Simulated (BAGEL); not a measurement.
# HF/3-21G (density fitting with qzvpp-jkfit) run of C2H4F2O (SMILES COC(F)F)

What is the energy change on altering one bond length of C2H4F2O at HF/3-21G (density fitting with qzvpp-jkfit)? 

The calculation is run with BAGEL 1.2.2.

**1. Starting point**

The species is C2H4F2O (9 atoms), meant as a singlet with charge 0. SMILES: `COC(F)F`. Geometry: relaxed at PBE0-D4/def2-TZVP. This is one conformer, not always the lowest.

Bond lengths: C1–O2 1.417 Å, O2–C3 1.349 Å, C3–F4 1.360 Å, C3–F5 1.336 Å, C1–H6 1.096 Å, C1–H7 1.088 Å, C1–H8 1.093 Å, C3–H9 1.099 Å. Some angles: C1–O2–C3 113.9°, O2–C3–F4 111.2°, O2–C3–F5 107.6°, F4–C3–F5 107.4°, O2–C1–H6 110.9°, O2–C1–H7 106.4°, O2–C1–H8 111.2°, O2–C3–H9 113.6°, F4–C3–H9 107.3°, F5–C3–H9 109.7°.

**2. A single-point energy at HF/3-21G (density fitting with qzvpp-jkfit)**

File input.json:

```json
{ "bagel": [

{
  "title": "molecule",
  "basis": "3-21g",
  "df_basis": "qzvpp-jkfit",
  "angstrom": true,
  "geometry": [
    { "atom": "C", "xyz": [      -0.560000,      -0.363900,      -0.987900 ] },
    { "atom": "O", "xyz": [       0.678700,       0.036200,      -0.429000 ] },
    { "atom": "C", "xyz": [       0.604600,       0.382100,       0.873300 ] },
    { "atom": "F", "xyz": [       0.382200,      -0.706300,       1.658700 ] },
    { "atom": "F", "xyz": [       1.789300,       0.891600,       1.222900 ] },
    { "atom": "H", "xyz": [      -1.321600,       0.411900,      -0.848400 ] },
    { "atom": "H", "xyz": [      -0.385900,      -0.506900,      -2.051900 ] },
    { "atom": "H", "xyz": [      -0.908700,      -1.300000,      -0.545200 ] },
    { "atom": "H", "xyz": [      -0.190200,       1.108900,       1.090500 ] }
  ]
},

{ "title": "hf" },

{ "title": "print", "file": "orbitals.molden", "orbitals": true }

]}
```

Started as:

```console
$ BAGEL_NUM_THREADS=1 BAGEL input.json > input.out
```

Standard output:

```text
* using 1 threads per process

  ===============================================================
  ===============================================================

  *** Geometry ***

  { "atom" : "C", "xyz" : [     -1.058247,     -0.687671,     -1.866860 ] },
  { "atom" : "O", "xyz" : [      1.282557,      0.068408,     -0.810693 ] },
  { "atom" : "C", "xyz" : [      1.142528,      0.722064,      1.650298 ] },
  { "atom" : "F", "xyz" : [      0.722253,     -1.334714,      3.134489 ] },
  { "atom" : "F", "xyz" : [      3.381287,      1.684880,      2.310946 ] },
  { "atom" : "H", "xyz" : [     -2.497462,      0.778378,     -1.603244 ] },
  { "atom" : "H", "xyz" : [     -0.729245,     -0.957902,     -3.877529 ] },
  { "atom" : "H", "xyz" : [     -1.717194,     -2.456644,     -1.030279 ] },
  { "atom" : "H", "xyz" : [     -0.359426,      2.095517,      2.060746 ] },

  Number of auxiliary basis functions:      453

  Since a DF basis is specified, we compute 2- and 3-index integrals:
    o Being stored without compression. Storage requirement is 0.010 GB

  Number of basis functions:       53
  Number of electrons      :       42

    * METHOD: MOLECULE                             0.13

  *** RHF ***

  === Nuclear Repulsion ===
   198.9479422705

      * DIIS with orbital gradients will be used.

  === RHF iteration (3-21g) ===
      0       -349.70733153          0.02826269           0.03
      1       -349.83630361          0.01580034           0.03
      2       -349.87892330          0.00153807           0.03
      3       -349.87986533          0.00024281           0.03
      4       -349.87989975          0.00008609           0.03
      5       -349.87990248          0.00002273           0.03
      6       -349.87990269          0.00000612           0.03
      7       -349.87990270          0.00000201           0.03
      8       -349.87990271          0.00000035           0.03
      9       -349.87990271          0.00000012           0.03
     10       -349.87990271          0.00000005           0.03
     11       -349.87990271          0.00000001           0.03
     12       -349.87990271          0.00000000           0.03
    * SCF iteration converged.

    * Permanent dipole moment:
           (    1.310474,    -0.199655,     0.540154) a.u.

    * METHOD: HF                                   0.46

    * METHOD: PRINT                                0.01

  ===============================================================
```

Run time: 0.72 s. Hardware: 1 thread of Arm Neoverse V2, shared host.

**3. The distorted shape, same level**

File input.json:

```json
{ "bagel": [

{
  "title": "molecule",
  "basis": "3-21g",
  "df_basis": "qzvpp-jkfit",
  "angstrom": true,
  "geometry": [
    { "atom": "C", "xyz": [   -0.448805,    0.180274,   -1.380581 ] },
    { "atom": "O", "xyz": [    0.789895,    0.580374,   -0.821681 ] },
    { "atom": "C", "xyz": [    0.715795,    0.926274,    0.480619 ] },
    { "atom": "F", "xyz": [    0.382200,   -0.706300,    1.658700 ] },
    { "atom": "F", "xyz": [    1.900495,    1.435774,    0.830219 ] },
    { "atom": "H", "xyz": [   -1.210405,    0.956074,   -1.241081 ] },
    { "atom": "H", "xyz": [   -0.274705,    0.037274,   -2.444581 ] },
    { "atom": "H", "xyz": [   -0.797505,   -0.755826,   -0.937881 ] },
    { "atom": "H", "xyz": [   -0.079005,    1.653074,    0.697819 ] }
  ]
},
{ "title": "hf" },
{ "title": "print", "file": "orbitals.molden", "orbitals": true }

]}
```

Started as:

```console
$ BAGEL_NUM_THREADS=1 BAGEL input.json > input.out
```

Standard output:

```text
* using 1 threads per process

  ===============================================================
  ===============================================================

  *** Geometry ***

  { "atom" : "C", "xyz" : [     -0.848119,      0.340668,     -2.608920 ] },
  { "atom" : "O", "xyz" : [      1.492685,      1.096748,     -1.552752 ] },
  { "atom" : "C", "xyz" : [      1.352657,      1.750404,      0.908238 ] },
  { "atom" : "F", "xyz" : [      0.722253,     -1.334714,      3.134489 ] },
  { "atom" : "F", "xyz" : [      3.591415,      2.713220,      1.568887 ] },
  { "atom" : "H", "xyz" : [     -2.287334,      1.806718,     -2.345303 ] },
  { "atom" : "H", "xyz" : [     -0.519117,      0.070438,     -4.619589 ] },
  { "atom" : "H", "xyz" : [     -1.507066,     -1.428304,     -1.772338 ] },
  { "atom" : "H", "xyz" : [     -0.149298,      3.123857,      1.318687 ] },

  Number of auxiliary basis functions:      453

  Since a DF basis is specified, we compute 2- and 3-index integrals:
    o Being stored without compression. Storage requirement is 0.010 GB

  Number of basis functions:       53
  Number of electrons      :       42

    * METHOD: MOLECULE                             0.15

  *** RHF ***

  === Nuclear Repulsion ===
   181.8557783687

      * DIIS with orbital gradients will be used.

  === RHF iteration (3-21g) ===
      0       -349.46720995          0.03265463           0.03
      1       -349.60152110          0.02688454           0.03
      2       -349.75081594          0.00287471           0.03
      3       -349.75397092          0.00165270           0.03
      4       -349.75472080          0.00035856           0.03
      5       -349.75482956          0.00012349           0.03
      6       -349.75483833          0.00004910           0.03
      7       -349.75483963          0.00001476           0.03
      8       -349.75483970          0.00000512           0.03
      9       -349.75483971          0.00000252           0.03
     10       -349.75483972          0.00000094           0.03
     11       -349.75483972          0.00000031           0.03
     12       -349.75483972          0.00000015           0.03
     13       -349.75483972          0.00000008           0.03
     14       -349.75483972          0.00000004           0.03
     15       -349.75483972          0.00000002           0.03
     16       -349.75483972          0.00000001           0.03
     17       -349.75483972          0.00000000           0.03
    * SCF iteration converged.

    * Permanent dipole moment:
           (    1.225904,    -0.998217,     1.290021) a.u.

    * METHOD: HF                                   0.61

    * METHOD: PRINT                                0.01

  ===============================================================
```

Run time: 0.91 s. Hardware: 1 thread of Arm Neoverse V2, shared host.

**4. Outcome**

At HF/3-21G (density fitting with qzvpp-jkfit):

| quantity | value |
| --- | --- |
| first shape: total energy | -349.87990 Eh |
| first shape: dipole moment | 3.64 D |
| first shape: HOMO energy | -12.99 eV |
| first shape: LUMO energy | 7.02 eV |
| first shape: HOMO–LUMO gap | 20.01 eV |
| distorted shape: total energy | -349.75484 Eh |
| distorted shape: dipole moment | 5.19 D |
| distorted shape: HOMO energy | -11.84 eV |
| distorted shape: LUMO energy | 2.46 eV |
| distorted shape: HOMO–LUMO gap | 14.30 eV |
| energy change with the C3–F4 bond stretched from 1.360 to 2.041 Å | 3.403 eV |

**Reading.** With the C3–F4 bond stretched from 1.360 to 2.041 Å the energy rises by 3.40 eV (78 kcal/mol). The first shape isn't relaxed at this level, so the change isn't measured from a minimum.
